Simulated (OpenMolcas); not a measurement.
# A workflow on OH− (hydroxide)

We compute the energy (HF/6-31G), then a single-point energy (FCI/6-31G) of OH− (hydroxide). 

The calculation is run with OpenMolcas 26.06.

4 further runs of the same task are left out: 4 set aside as unsound or not needed.

### 1 The molecule

OH−: 2 atoms, total charge -1, spin state singlet. SMILES: `[OH-]`. The O1–H2 distance was set to 1.445 Å, away from the relaxed value.

Bond lengths: O1–H2 1.445 Å.

### 2 A single-point energy at HF/6-31G (run 1)

The input, step1.inp:

```
* HO Hartree-Fock
&gateway
baslib=$CurrDir
coord
2
angstrom
O        0.823580      -0.263594       0.424990
H       -0.411800       0.131800      -0.212500
basis=6-31G
group=NoSym
&seward
&scf
charge=-1
prorbitals=1 1
```

The basis set 6-31G is read from a file made from the Basis Set Exchange's data (not shown).

The run is started by

```
export MOLCAS_MEM=1860
pymolcas step1.inp > step1.log
```

Log:

```text
--- Start Module: gateway ---
[...]
--- Stop Module: gateway /rc=_RC_ALL_IS_WELL_ ---
--- Start Module: seward ---
[...]
      Basis functions           11
--- Stop Module: seward /rc=_RC_ALL_IS_WELL_ ---
--- Start Module: scf ---
[...]
       Convergence after  12 Iterations
[...]
::    Total SCF energy                                -75.2495634514
[...]
      Total spin, S                                     0.0000000000
[...]
      Total electronic charge=   10.000000
      Total            charge=   -1.000000
[...]
      Dipole Moment (debye):
      Origin of the operator (angstrom)=    0.7504   -0.2402    0.3872
                   X=  7.6077E-01               Y= -2.4349E-01               Z=  3.9258E-01           Total=  8.9004E-01
      Center of Charge (angstrom)
[...]
--- Stop Module: scf /rc=_RC_ALL_IS_WELL_ ---
[...]
```

It took 1.6 s on 1 thread of Arm Neoverse V1, shared host; peak memory 0.37 GiB.

### 3 The energy at FCI/6-31G (run 2)

The input, step2.input:

```
* HO full CI

&gateway
 baslib=$CurrDir
 coord
 2
 angstrom
 O        0.823580      -0.263594       0.424990
 H       -0.411800       0.131800      -0.212500
 basis=6-31G
 group=NoSym

&seward

&rasscf
 fileorb=$CurrDir/step1.ScfOrb
 spin=1
 nactel=8 0 0
 inactive=1
 ras2=10
 ciroot=3 3 1
 orblisting=Nothing
 orbappear=Compact
 cionly
```

The basis set 6-31G is read from a file made from the Basis Set Exchange's data (not shown).

The run is started by

```
export MOLCAS_MEM=1860
pymolcas step2.input > step2.log
```

Log:

```text
--- Start Module: gateway ---
[...]
--- Stop Module: gateway /rc=_RC_ALL_IS_WELL_ ---
--- Start Module: seward ---
[...]
      Basis functions           11
--- Stop Module: seward /rc=_RC_ALL_IS_WELL_ ---
--- Start Module: rasscf ---
[...]
      Number of active orbitals                 10
[...]
      Spin quantum number                      0.0
[...]
      Active orbitals                           10
[...]
      Number of CSFs                         13860
[...]
      Number of root(s) required                 3
[...]
      printout of CI-coefficients larger than  0.05 for root  1
      energy=     -75.400357
      conf/sym  1111111111     Coeff  Weight
             1  2222000000  -0.95249 0.90723
             4  2u22d00000   0.06520 0.00425
            13  2022200000   0.20648 0.04263
            71  2022ud0000  -0.07830 0.00613
[...]
      Natural orbitals and occupation numbers for root  1
      sym 1:   1.986775   1.878715   1.977991   1.977991   0.121490   0.002012   0.019744   0.019744   0.011216   0.004322
      Natural orbitals and occupation numbers for root  2
      sym 1:   1.988888   1.977209   1.980421   0.993028   1.002020   0.004329   0.008222   0.019082   0.016455   0.010345
      Natural orbitals and occupation numbers for root  3
      sym 1:   1.988888   1.977209   0.993028   1.980421   1.002020   0.004329   0.019082   0.008222   0.016455   0.010345
      ************************************************************************************************************************
      *                                                    Final results                                                     *
[...]
::    RASSCF root number  1 Total energy:    -75.40035695
::    RASSCF root number  2 Total energy:    -75.29661435
::    RASSCF root number  3 Total energy:    -75.29661435
[...]
      Total electronic charge=   10.000000
      Total            charge=   -1.000000
[...]
      Dipole Moment (debye):
      Origin of the operator (angstrom)=    0.7504   -0.2402    0.3872
                   X=  1.4612E+00               Y= -4.6767E-01               Z=  7.5403E-01           Total=  1.7095E+00
      Center of Charge (angstrom)
[...]
--- Stop Module: rasscf /rc=_RC_ALL_IS_WELL_ ---
[...]
```

It took 2.8 s on 1 thread of Arm Neoverse V1, shared host; peak memory 0.37 GiB.

The roots found:

| excited state | energy (eV) |
| --- | --- |
| 1 | 2.823 |
| 2 | 2.823 |

### 4 Outcome

| quantity | value |
| --- | --- |
| run 1, HF/6-31G: total energy | -75.24956 Eh |
| run 1, HF/6-31G: HOMO energy | -2.82 eV |
| run 1, HF/6-31G: LUMO energy | 12.75 eV |
| run 1, HF/6-31G: HOMO–LUMO gap (to an unbound level, set by the basis) | 15.57 eV |
| run 2, FCI/6-31G: total energy | -75.40036 Eh |
| run 2, FCI/6-31G: lowest excitation energy within this active space | 2.82 eV |

What this shows: For an anion, states without diffuse functions may be basis-held continuum.
